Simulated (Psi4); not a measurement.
**PBE/def2-TZVP (sweep point 8) run of P2H2 (SMILES [H]/P=P/[H])**

What is the vertical ionisation energy of P2H2 at PBE/def2-TZVP (sweep point 8)? 

Program for the calculation: Psi4 1.11.

## (1) The molecule

P2H2 has 4 atoms, charge 0, and is taken as a singlet. As SMILES, `[H]/P=P/[H]`. Geometry: relaxed at GFN2-xTB.

Bond lengths: P1–P2 2.016 Å, P1–H3 1.403 Å, P2–H4 1.403 Å. Angles: P1–P2–H4 94.8°, P2–P1–H3 94.8°.

## (2) A single-point energy at PBE/def2-TZVP (sweep point 8)

h2p2.inp reads:

```
memory 1.6 GB

molecule {
  0 1
  P     -0.024370    -1.003630     0.088350
  P      0.024420     1.003540    -0.088260
  H      1.037260    -1.067570     1.003320
  H     -1.037310     1.067660    -1.003410
  symmetry c1
}

set globals {
  basis                def2-TZVP
  puream               true
  scf_type             pk
  dft_radial_points    99
  dft_spherical_points 590
}

e, wfn = energy('pbe', return_wfn=True)
```

Command:

```console
$ psi4 -i h2p2.inp -o h2p2.out -n 1
```

h2p2.out:

```text
[...]
  Running in c1 symmetry.
[...]
  Nuclear repulsion =   76.759456495580409
[...]
  Multiplicity = 1
[...]
  Nalpha       = 16
  Nbeta        = 16
[...]
    Number of basis functions: 86
[...]
   @RKS iter   1:  -683.46920301972102   -1.39060e-01   6.78502e-03 ADIIS/DIIS
[...]
   @RKS iter   8:  -683.58465039653470   -7.54507e-08   4.19358e-07 DIIS
[...]
    Orbital Energies [Eh]
    ---------------------
    Doubly Occupied:
       1A    -76.311829     2A    -76.311805     3A     -6.315437
       4A     -6.315288     5A     -4.533368     6A     -4.533284
       7A     -4.530746     8A     -4.530334     9A     -4.527592
      10A     -4.527038    11A     -0.631003    12A     -0.496841
      13A     -0.326156    14A     -0.323844    15A     -0.253750
      16A     -0.230896
[...]
  @RKS Final Energy:  -683.58465039653470
   => Energetics <=
    Nuclear Repulsion Energy =             76.7594564955804088
    One-Electron Energy =               -1098.0914581363822435
    Two-Electron Energy =                 384.6246614823329537
    DFT Exchange-Correlation Energy =     -46.8773102380657178
    Empirical Dispersion Energy =           0.0000000000000000
    VV10 Nonlocal Energy =                  0.0000000000000000
    Total Energy =                       -683.5846503965346983
[...]
 Multipole Moments:
 ------------------------------------------------------------------------------------
     Multipole            Electronic (a.u.)      Nuclear  (a.u.)        Total (a.u.)
 ------------------------------------------------------------------------------------
 L = 1.  Multiply by 2.5417464519 to convert [e a0] to [Debye]
 Dipole X            :          0.0001502           -0.0000937            0.0000565
 Dipole Y            :         -0.0001960            0.0001686           -0.0000274
 Dipole Z            :          0.0002192           -0.0001686            0.0000505
 Magnitude           :                                                    0.0000806
[...]
```

Run time: 10 s. Hardware: 1 thread of AMD EPYC 7R43 (Zen 3), shared host; peak memory 0.8 GiB.

## (3) The doublet cation, same level

job.dat reads:

```
memory 1600 MB

molecule {
  1 2
  P     -0.024370    -1.003630     0.088350
  P      0.024420     1.003540    -0.088260
  H      1.037260    -1.067570     1.003320
  H     -1.037310     1.067660    -1.003410
  symmetry c1
}

set basis def2-TZVP
set reference uks
set puream true
set scf_type pk
set dft_radial_points 99
set dft_spherical_points 590
set maxiter 150

e_tot, wfn = energy('pbe', return_wfn=True)
```

Command:

```console
$ psi4 -n 1 job.dat job.out
```

job.out:

```text
[...]
  Running in c1 symmetry.
[...]
  Nuclear repulsion =   76.759456495580409
[...]
  Multiplicity = 2
[...]
  Nalpha       = 16
  Nbeta        = 15
[...]
    Number of basis functions: 86
[...]
   @UKS iter   1:  -683.17807804700135    1.52065e-01   5.58633e-03 DIIS/ADIIS
[...]
   @UKS iter   9:  -683.23479225723065   -2.40848e-08   2.79161e-07 DIIS
[...]
   @S^2 Observed:                7.559061871E-01
[...]
    Orbital Energies [Eh]
    ---------------------
    Alpha Occupied:
       1A    -76.601730     2A    -76.601705     3A     -6.602004
       4A     -6.601862     5A     -4.820365     6A     -4.819553
       7A     -4.818366     8A     -4.818284     9A     -4.814869
      10A     -4.814723    11A     -0.897009    12A     -0.761681
      13A     -0.595507    14A     -0.579166    15A     -0.512050
      16A     -0.502525
    Alpha Virtual:
      17A     -0.386730    18A     -0.256561    19A     -0.242033
      20A     -0.199409    21A     -0.092267    22A     -0.088545
      23A     -0.081668    24A     -0.075721    25A     -0.060165
[...]
  @UKS Final Energy:  -683.23479225723065
   => Energetics <=
    Nuclear Repulsion Energy =             76.7594564955804088
    One-Electron Energy =               -1089.2784932967374516
    Two-Electron Energy =                 375.8651388621133265
    DFT Exchange-Correlation Energy =     -46.5808943181869211
    Empirical Dispersion Energy =           0.0000000000000000
    VV10 Nonlocal Energy =                  0.0000000000000000
    Total Energy =                       -683.2347922572306516
[...]
 Multipole Moments:
 ------------------------------------------------------------------------------------
     Multipole            Electronic (a.u.)      Nuclear  (a.u.)        Total (a.u.)
 ------------------------------------------------------------------------------------
 L = 1.  Multiply by 2.5417464519 to convert [e a0] to [Debye]
 Dipole X            :          0.0000622           -0.0000937           -0.0000315
 Dipole Y            :         -0.0000992            0.0001686            0.0000695
 Dipole Z            :          0.0001041           -0.0001686           -0.0000645
 Magnitude           :                                                    0.0000999
[...]
```

Wall time 15 s (1 thread of AMD EPYC 7R43 (Zen 3), shared host); peak memory 0.8 GiB.

## (4) Summary of results

At PBE/def2-TZVP (sweep point 8):

| quantity | value |
| --- | --- |
| singlet P2H2: total energy | -683.58465 Eh |
| singlet P2H2: dipole moment | 0.00 D |
| singlet P2H2: HOMO energy | -6.28 eV |
| singlet P2H2: LUMO energy | -3.66 eV |
| singlet P2H2: HOMO–LUMO gap | 2.62 eV |
| doublet cation: total energy | -683.23479 Eh |
| doublet cation: HOMO energy (highest over α and β) | -13.53 eV |
| doublet cation: LUMO energy (lowest over α and β) | -12.74 eV |
| doublet cation: ⟨S²⟩ | 0.756 |
| vertical ionisation energy (to the doublet cation) | 9.520 eV |

Removing an electron at fixed nuclei costs 9.52 eV (919 kJ/mol). −ε(HOMO) before ionisation, 6.28 eV, is 3.24 eV below this ionisation energy.
